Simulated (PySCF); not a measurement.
Compound: 1-isocyanoprop-2-yne, C4H3N.
Bonds: C1–N2 (triple), N2–C3, C3–C4, C4–C5 (triple). Hydrogens: H6, H7 on C3; H8 on C5.

The same species was optimised twice, with GFN2-xTB and with PBE0-D3(BJ)/def2-SVP (PySCF), and the same property calculations (PySCF, gas phase) were run on both structures.

```
  coordinate  GFN2-xTB  PBE0-D3(BJ)/def2-SVP  change
   C5–H8 (Å)     1.049                 1.075  +0.026
   C4≡C5 (Å)     1.196                 1.208  +0.012
   C1≡N2 (Å)     1.161                 1.173  +0.012
   N2–C3 (Å)     1.406                 1.415  +0.009
   C3–C4 (Å)     1.453                 1.461  +0.008
   C3–H6 (Å)     1.097                 1.103  +0.006
   C3–H7 (Å)     1.097                 1.103  +0.006
H6–C3–H7 (°)     109.2                 106.7    -2.5
N2–C3–C4 (°)     110.8                 113.3    +2.5
C4–C5–H8 (°)     178.7                 179.8    +1.1
C3–C4–C5 (°)     177.8                 178.9    +1.1
C1–N2–C3 (°)     179.2                 179.8    +0.6
C4–C3–H6 (°)     109.9                 109.7    -0.2
C4–C3–H7 (°)     109.8                 109.7    -0.1
N2–C3–H6 (°)     108.6                 108.6     0.0
```

Rotational constants: A = 19158, B = 3245, C = 2825 MHz (GFN2-xTB) against A = 20746, B = 3052, C = 2706 MHz (PBE0-D3(BJ)/def2-SVP). Point groups within 0.08 Å: Cs and Cs.

On the GFN2-xTB structure: HOMO (eV) -8.51 [PBE0/pcSseg-1]; LUMO (eV) 0.15 [PBE0/pcSseg-1]; dipole (D) 3.50 [PBE0/pcSseg-1]; GIAO shielding of C1 (ppm) 2.4 [PBE0/pcSseg-1]; GIAO shielding of N2 (ppm) 85.4 [PBE0/pcSseg-1]; GIAO shielding of C3 (ppm) 156.0 [PBE0/pcSseg-1]; GIAO shielding of C4 (ppm) 106.8 [PBE0/pcSseg-1]; GIAO shielding of C5 (ppm) 105.6 [PBE0/pcSseg-1].

Q: What do these properties become on the PBE0-D3(BJ)/def2-SVP structure?

A: 
```json
{"property": "HOMO (eV)", "level": "PBE0/pcSseg-1", "on GFN2-xTB": "-8.51", "on PBE0-D3(BJ)/def2-SVP": "-8.45", "change": "+0.06"}
{"property": "LUMO (eV)", "level": "PBE0/pcSseg-1", "on GFN2-xTB": "0.15", "on PBE0-D3(BJ)/def2-SVP": "0.07", "change": "-0.08"}
{"property": "dipole (D)", "level": "PBE0/pcSseg-1", "on GFN2-xTB": "3.50", "on PBE0-D3(BJ)/def2-SVP": "3.54", "change": "+0.04"}
{"property": "energy, GFN2-xTB geometry as zero (kcal/mol)", "level": "PBE0/pcSseg-1", "on GFN2-xTB": "0.0", "on PBE0-D3(BJ)/def2-SVP": "-0.4", "change": "-0.4"}
{"property": "GIAO shielding of C1 (ppm)", "level": "PBE0/pcSseg-1", "on GFN2-xTB": "2.4", "on PBE0-D3(BJ)/def2-SVP": "-0.5", "change": "-2.9"}
{"property": "GIAO shielding of N2 (ppm)", "level": "PBE0/pcSseg-1", "on GFN2-xTB": "85.4", "on PBE0-D3(BJ)/def2-SVP": "83.9", "change": "-1.5"}
{"property": "GIAO shielding of C3 (ppm)", "level": "PBE0/pcSseg-1", "on GFN2-xTB": "156.0", "on PBE0-D3(BJ)/def2-SVP": "153.7", "change": "-2.3"}
{"property": "GIAO shielding of C4 (ppm)", "level": "PBE0/pcSseg-1", "on GFN2-xTB": "106.8", "on PBE0-D3(BJ)/def2-SVP": "106.8", "change": "0.0"}
{"property": "GIAO shielding of C5 (ppm)", "level": "PBE0/pcSseg-1", "on GFN2-xTB": "105.6", "on PBE0-D3(BJ)/def2-SVP": "104.0", "change": "-1.6"}
```

The heavy atoms differ by 0.057 Å rms after alignment. Among all bonds C5–H8 changes most (+0.026 Å). Changes are differences of the printed values. Neither structure is proved a minimum here.

Wall-clock times with 8 atoms in the input: PBE0/pcSseg-1 NMR shielding (2 runs), 4.8 to 5.7 s each; PBE0-D3(BJ)/def2-SVP geometry optimisation, 15 s. They ran on one thread of Arm Neoverse V1 (where recorded). The times give a sense of scale, and aren't a controlled comparison. Some hosts were shared, so the times are rough.
